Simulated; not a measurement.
# Molecular dynamics of AlH5OSi

input.yaml

```yaml
crystal:
  periodic: [false, false, false]
  atoms:
    - { symbol: Al, position_ang: [-0.223978, 0.331463, 0.361715] }
    - { symbol: H, position_ang: [0.664288, -0.697635, 1.419403] }
    - { symbol: O, position_ang: [1.324957, -0.735196, 0.317363] }
    - { symbol: Si, position_ang: [2.760622, -1.500936, -0.14137] }
    - { symbol: H, position_ang: [2.54589, -2.975066, -0.20659] }
    - { symbol: H, position_ang: [3.172002, -0.987234, -1.481144] }
    - { symbol: H, position_ang: [3.817321, -1.199891, 0.866426] }
    - { symbol: H, position_ang: [-0.474403, 1.062995, -1.060805] }
basis:
  gaussian: { orbitals: def2-SVP }
hamiltonian:
  xc: pbe0
  dispersion: d4
md:
  timestep: 0.5
  n_steps: 200
  ensemble: nve
  temperature: 100.0
  initial_velocities: maxwell_boltzmann
  seed: 3284
```

Run as:

```bash
$ dft run input.yaml --threads 1 --pin off --max-ram 2048MiB --backend cpu --events-out ev --progress --plain --runs-dir out
```

It starts at the highest image of a converged band. Of that band: Neighbouring images differ by up to 2.5 eV, so the band resolves the path poorly. A vibrational analysis at the climbing image gives one clearly imaginary mode, 1494i cm⁻¹: a first-order saddle point.

Output, in part (step lines, the closing report, with atoms numbered from 0):

```
md step     0: t =     0.00 fs  T =   100.0 K  F+E_penalty+E_count = -16586.75464869 eV  E_kin = 0.077556 eV  conserved = -16586.67709269 eV  (23 SCF iters)
md step     1: t =     0.50 fs  T =    99.3 K  F+E_penalty+E_count = -16586.75411925 eV  E_kin = 0.077030 eV  conserved = -16586.67708922 eV  (23 SCF iters)
md step     2: t =     1.00 fs  T =    97.3 K  F+E_penalty+E_count = -16586.75253774 eV  E_kin = 0.075459 eV  conserved = -16586.67707839 eV  (23 SCF iters)
md step     3: t =     1.50 fs  T =    94.1 K  F+E_penalty+E_count = -16586.75007777 eV  E_kin = 0.073017 eV  conserved = -16586.67706115 eV  (23 SCF iters)
md step     4: t =     2.00 fs  T =    90.2 K  F+E_penalty+E_count = -16586.74701463 eV  E_kin = 0.069976 eV  conserved = -16586.67703904 eV  (23 SCF iters)
md step     5: t =     2.50 fs  T =    86.0 K  F+E_penalty+E_count = -16586.74370081 eV  E_kin = 0.066687 eV  conserved = -16586.67701397 eV  (23 SCF iters)
md step     6: t =     3.00 fs  T =    81.9 K  F+E_penalty+E_count = -16586.74053565 eV  E_kin = 0.063548 eV  conserved = -16586.67698791 eV  (23 SCF iters)
md step     7: t =     3.50 fs  T =    78.6 K  F+E_penalty+E_count = -16586.73793458 eV  E_kin = 0.060972 eV  conserved = -16586.67696304 eV  (23 SCF iters)
[... lines left out ...]
Total energy: -16587.68685860 eV, -609.5862485156 hartree
Atom 0 at    -0.127285     0.186986     0.515814 Å, force     2.444775     1.071971    -4.242572 eV/Å
Atom 1 at    -0.665687    -0.200823     1.799703 Å, force    -1.307975    -0.420140     2.175690 eV/Å
Atom 2 at     1.345011    -0.503890    -0.053216 Å, force     1.546371    -1.652486     1.098408 eV/Å
Atom 3 at     2.681793    -1.492948    -0.110248 Å, force    -0.788666     0.151307     0.380548 eV/Å
Atom 4 at     2.196695    -2.859691     0.242031 Å, force     0.247588    -0.252916    -0.036228 eV/Å
Atom 5 at     3.284497    -1.490269    -1.460537 Å, force     0.081945    -0.005265    -0.247712 eV/Å
Atom 6 at     3.728677    -1.077617     0.869383 Å, force     0.064669     0.030989     0.044092 eV/Å
Atom 7 at     0.470728     0.804989    -1.023408 Å, force    -2.288706     1.076540     0.827773 eV/Å
Dipole moment:    -0.337062     0.060987     0.267353 e Å
```

The steps, from the saved trajectory:

| time (fs) | T (K) | potential energy less start (eV) | conserved less start (meV/atom) |
| --- | --- | --- | --- |
| 0 | 100 | 0.000 | 0.00 |
| 3 | 82 | 0.014 | 0.01 |
| 6 | 90 | 0.008 | 0.03 |
| 9 | 237 | -0.106 | 0.07 |
| 12 | 801 | -0.542 | 0.11 |
| 15 | 2000 | -1.474 | -0.07 |
| 18 | 3151 | -2.368 | -0.28 |
| 21 | 3405 | -2.565 | -0.25 |
| 24 | 2857 | -2.139 | -0.14 |
| 27 | 2054 | -1.516 | -0.05 |
| 30 | 1453 | -1.050 | 0.01 |
| 33 | 1401 | -1.009 | 0.03 |
| 36 | 1853 | -1.363 | -0.38 |
| 39 | 1480 | -1.069 | 0.20 |
| 42 | 2126 | -1.576 | -0.60 |
| 45 | 1741 | -1.273 | -0.10 |
| 48 | 1208 | -0.859 | 0.02 |
| 51 | 1403 | -1.010 | 0.05 |
| 54 | 2629 | -1.962 | -0.11 |
| 57 | 3759 | -2.844 | -0.78 |
| 60 | 2396 | -1.779 | 0.25 |
| 63 | 2117 | -1.567 | -0.38 |
| 66 | 1818 | -1.333 | -0.07 |
| 69 | 1580 | -1.149 | -0.12 |
| 72 | 1292 | -0.925 | -0.05 |
| 75 | 1301 | -0.932 | -0.06 |
| 78 | 1473 | -1.068 | -0.32 |
| 81 | 1164 | -0.824 | 0.19 |
| 84 | 1990 | -1.468 | -0.23 |
| 87 | 2619 | -1.955 | -0.15 |
| 90 | 3023 | -2.268 | -0.13 |
| 93 | 3332 | -2.508 | -0.25 |
| 96 | 2881 | -2.160 | -0.39 |
| 99 | 1561 | -1.132 | 0.08 |

All steps were run. The conserved energy stayed within 0.83 meV per atom of its start (net change -0.016 meV per atom), so the integration is sound. The kinetic energy rose, since the run started high on the potential surface and went downhill. A run of 0.1 ps of so small a system gives no equilibrium averages. The orbitals stay closed-shell, which can raise the energy where a bond breaks towards radicals; this wasn't checked here.

Between its relaxed ends the band would form H2–O3 and break Al1–H2. These pairs go: H2–O3 1.29 → 2.75 Å, Al1–H2 1.72 → 1.45 Å. In the last frame they stand as before the step (other bonds may differ from the relaxed reactants and products). These pairs come and go: their bonding changes 6 times, last at 74 of 100 fs, so the outcome isn't settled. It ends as one piece, AlH5OSi. Pairs count as bonded within 1.25 times the sum of covalent radii (0.12 Å more for H–H).

Last frame:

```xyz
8
Properties=species:S:1:pos:R:3
Al -0.127 0.187 0.516
H -0.666 -0.201 1.800
O 1.345 -0.504 -0.053
Si 2.682 -1.493 -0.110
H 2.197 -2.860 0.242
H 3.284 -1.490 -1.460
H 3.729 -1.078 0.869
H 0.471 0.805 -1.023
```

Time of the run: 7.1 min on 1 thread of Arm Neoverse V1, on a shared host, peak memory 0.12 GiB.
